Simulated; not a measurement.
## Lattice constants (Å) in related cells

A. CaO (rock salt, Fm-3m)
B. SrO (rock salt, Fm-3m)

Plane-wave PAW calculations with the program, its PAW set soft_1. Each column's cells are at rest at that level. The structures are the rest points that the relaxations reached, not proven lowest. Distinct lengths of the conventional cell; for sheets those of the run's cell.

```csv
cell,PBE
A,4.830
B,5.195
```

With PBE the first length of B exceeds that of A by 0.365 Å.
